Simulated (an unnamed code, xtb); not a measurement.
PBE-D3(BJ) against CCSD(T) for [CH3O]+, multiplicity 1. Each level is taken at its own relaxed geometries (xtb for GFN-FF, GFN1-xTB, GFN2-xTB; the unnamed code for the rest; where no basis is named, def2-TZVP; correlated levels with the program's default frozen cores; DFT functionals carry a dispersion term only where D3 is named).

The structure compared is the lowest at CCSD(T) among those that both levels reach and that pass the checks made (modes over 15 cm⁻¹, clear bonding, no singlet with degenerate open orbitals and, where defined, T1 under 0.022 for singlets or 0.03 for open shells and <S²> within 0.1 of the pure value). Its geometry at PBE-D3(BJ):

```xyz
5

C     -0.3149     0.2495     0.0907
O      0.8822    -0.0473    -0.1354
H     -1.1165    -0.5050     0.0687
H     -0.5059     1.3088     0.3108
H      1.0552    -1.0060    -0.3347
```
Charge +1, spin multiplicity 1.

```
quantity                               GFN-FF  GFN1-xTB  GFN2-xTB  HF/STO-3G  LDA/6-31G*  PBE-D3(BJ)    MP2  CCSD(T)
-------------------------------------  ------  --------  --------  ---------  ----------  ----------  -----  -------
mean C–H bond (Å)                       1.100     1.097     1.099      1.114       1.107       1.100  1.088        …
mean O–C bond (Å)                       1.280     1.226     1.222      1.271       1.250       1.254  1.247        …
mean O–H bond (Å)                       0.980     0.990     0.993      1.003       1.002       0.994  0.986        …
highest mode (cm⁻¹)                         -      3293      3087       4102        3409        3448   3570        …
harmonic zero-point energy (kcal/mol)       -     23.63     23.21      28.18       24.69       24.68  25.73        …
```

**Question.** Estimate the withheld CCSD(T) values from the levels shown.

**Answer.** 
- mean C–H bond (Å), CCSD(T): 1.091
- mean O–C bond (Å), CCSD(T): 1.251
- mean O–H bond (Å), CCSD(T): 0.985
- highest mode (cm⁻¹), CCSD(T): 3579
- harmonic zero-point energy (kcal/mol), CCSD(T): 25.50

PBE-D3(BJ) − CCSD(T): mean C–H bond (Å) +0.009; mean O–C bond (Å) +0.003; mean O–H bond (Å) +0.009; highest mode (cm⁻¹) -131; harmonic zero-point energy (kcal/mol) -0.82.

A dash: that level gave no like point that passes the checks, or, for GFN-FF, its modes and saddle points are not compared.

The ab initio and DFT runs are restricted. Only some starts were tried; other isomers or loose complexes may lie lower. Modes are matched by rank, not by symmetry. 

CCSD(T) is a level with limits of its own, so these are differences from it and not errors. Differences are taken before rounding.
GFN-FF builds its bonding topology from the geometry at which each relaxation starts.
Bonds are judged by distance (1.2 times the sum of covalent radii, 1.32 for bridging hydrogen, 1.5 where pieces are held stiffly; atoms across a flat four-ring of two O, N, S or halogen bridges, and doubly bridged s-block atoms, are not joined).
